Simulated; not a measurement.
# C2H3O: rigid scan of one bond length

A script is to give a rigid scan of one bond length; the system is C2H3O.

All numbers are computed with the Python package of the program. Level of theory: PBE/def2-SVP.

## 1. The structure

Bond lengths: C1–C2 1.479 Å, C2–O3 1.190 Å, C1–H4 1.089 Å, C1–H5 1.095 Å, C1–H6 1.088 Å. Angles: C1–C2–O3 132.9°, C2–C1–H4 108.5°, C2–C1–H5 112.5°, C2–C1–H6 108.4°, H4–C1–H5 109.8°, H4–C1–H6 107.8°, H5–C1–H6 109.8°.

c2h3o.xyz, read by the script:

```xyz
6

C    -0.15001    0.36235   -0.24690
C    -0.08135   -0.91669    0.49345
O     0.80046   -1.47634    1.06394
H    -0.92696    0.97913    0.20158
H     0.80262    0.90166   -0.23950
H    -0.44476    0.14989   -1.27257
```

## 2. The code

Contents of scan.py:

```python
import logging
import sys

import dft as az
import numpy as np

logging.basicConfig(stream=sys.stdout, format="%(levelname)s %(message)s")
logger = logging.getLogger("c2h3o")
logger.setLevel(logging.INFO)

system = az.Crystal.molecule_from_extxyz("c2h3o.xyz")

symbols = [site.symbol for site in system.cartesian_sites]
start = np.array([site.position_ang for site in system.cartesian_sites])
axis = (start[1] - start[0]) / np.linalg.norm(start[1] - start[0])
moving = [1, 2]
lengths, energies = [1.302, 1.361, 1.42, 1.479, 1.539, 1.598, 1.657, 1.746], []
for length in lengths:
    xyz = start.copy()
    xyz[moving] += (length - np.linalg.norm(start[1] - start[0])) * axis
    point = az.Crystal.molecule()
    for symbol, place in zip(symbols, xyz):
        point = point.atom(symbol, place.tolist())
    base = point.calculation().basis(gaussian="def2-SVP").functional("pbe").spin("collinear", total=1)
    summary = base.run().report
    energies.append(summary["free_energy_ev"])
    logger.info(f"r = {length:6.3f} A  E = {energies[-1]:.5f} eV  <S^2> = {abs(summary['mean_field']['state']['spin_squared']):.3f}")

fit = np.polynomial.Polynomial.fit(lengths, np.array(energies) - min(energies), 4).convert()
roots = [r.real for r in fit.deriv().roots() if abs(r.imag) < 1e-9 and fit.deriv(2)(r.real) > 0]
r_e = min(roots, key=lambda r: abs(r - lengths[int(np.argmin(energies))]))
logger.info(f"minimum of the fit at {r_e:.4f} A, force constant {fit.deriv(2)(r_e):.2f} eV/A^2")
```

## 3. The calls as engine input

The package turns the script's settings into the engine's input (first run):

```yaml
crystal:
  periodic: [false, false, false]
  atoms:
    - { symbol: C, position_ang: [-0.15001, 0.36235, -0.2469] }
    - { symbol: C, position_ang: [-0.08958534769678786, -0.7632769630337966, 0.40464953878070375] }
    - { symbol: O, position_ang: [0.7922246523032122, -1.3229269630337965, 0.9751395387807038] }
    - { symbol: H, position_ang: [-0.92696, 0.97913, 0.20158] }
    - { symbol: H, position_ang: [0.80262, 0.90166, -0.2395] }
    - { symbol: H, position_ang: [-0.44476, 0.14989, -1.27257] }
basis:
  gaussian:
    orbitals: def2-SVP
hamiltonian:
  xc: pbe
magnetization:
  spin_polarized: true
  initial_magnetization: 1.0
```

## 4. Launch

Started as:

```
$ python scan.py
```

The program printed:

```text
INFO r =  1.302 A  E = -4159.41191 eV  <S^2> = 0.752
INFO r =  1.361 A  E = -4159.83822 eV  <S^2> = 0.751
INFO r =  1.420 A  E = -4160.06964 eV  <S^2> = 0.751
INFO r =  1.479 A  E = -4160.16101 eV  <S^2> = 0.751
INFO r =  1.539 A  E = -4160.15329 eV  <S^2> = 0.751
INFO r =  1.598 A  E = -4160.07890 eV  <S^2> = 0.752
INFO r =  1.657 A  E = -4159.96245 eV  <S^2> = 0.752
INFO r =  1.746 A  E = -4159.74589 eV  <S^2> = 0.752
INFO minimum of the fit at 1.5018 A, force constant 24.29 eV/A^2
```

Run time: 10 s. Hardware: 1 thread of Arm Neoverse V1, shared host; peak memory 0.17 GiB.

## 5. What changed from run to run

The engine's inputs for some of the other runs:

Run 4, against run 1:

```diff
@@ -5,2 +5,2 @@
-    - { symbol: C, position_ang: [-0.08958534769678786, -0.7632769630337966, 0.40464953878070375] }
-    - { symbol: O, position_ang: [0.7922246523032122, -1.3229269630337965, 0.9751395387807038] }
+    - { symbol: C, position_ang: [-0.0813709364389779, -0.9162999833540593, 0.49322424566563816] }
+    - { symbol: O, position_ang: [0.800439063561022, -1.4759499833540592, 1.0637142456656383] }
```

Run 5, against run 1:

```diff
@@ -5,2 +5,2 @@
-    - { symbol: C, position_ang: [-0.08958534769678786, -0.7632769630337966, 0.40464953878070375] }
-    - { symbol: O, position_ang: [0.7922246523032122, -1.3229269630337965, 0.9751395387807038] }
+    - { symbol: C, position_ang: [-0.0785863902498898, -0.9681721936321143, 0.5232495700334124] }
+    - { symbol: O, position_ang: [0.8032236097501102, -1.5278221936321144, 1.0937395700334125] }
```

Run 7, against run 1:

```diff
@@ -5,2 +5,2 @@
-    - { symbol: C, position_ang: [-0.08958534769678786, -0.7632769630337966, 0.40464953878070375] }
-    - { symbol: O, position_ang: [0.7922246523032122, -1.3229269630337965, 0.9751395387807038] }
+    - { symbol: C, position_ang: [-0.07311011607801648, -1.0701875405122894, 0.5822993746233687] }
+    - { symbol: O, position_ang: [0.8086998839219834, -1.6298375405122894, 1.1527893746233688] }
```

## 6. The engine's runs

From the records of these 8 runs:

```
run  distance (Å)  energy from run 4 (eV)  <S²>  SCF cycles  CPU time (s)
  1          1.30                  0.7491  0.75          15           1.3
  2          1.36                  0.3228  0.75          17           1.2
  3          1.42                  0.0914  0.75          17           1.2
  4          1.48                  0.0000  0.75          17           1.1
  5          1.54                  0.0077  0.75          17           1.1
  6          1.60                  0.0821  0.75          16           1.1
  7          1.66                  0.1986  0.75          16           1.1
  8          1.75                  0.4151  0.75          16           1.1
```

## 7. Summary of results

| quantity | value |
| --- | --- |
| bond length at the fit's minimum | 1.5018 Å |
| runs compared | 8 |
| range of energy | 0.749 eV |
| lowest point, distance (Å) | 1.48 |

**Reading.** The lowest point, at 1.48, lies inside the range. The ends stand 0.749 and 0.415 eV above it. The distance scanned is the script's pair 0, 1. What to keep in mind:
- The rest of the molecule is held rigid at a force-field or estimated start geometry, and the basis set is modest; single-reference methods fail as a bond breaks.
- The species is open-shell (spin multiplicity 2).
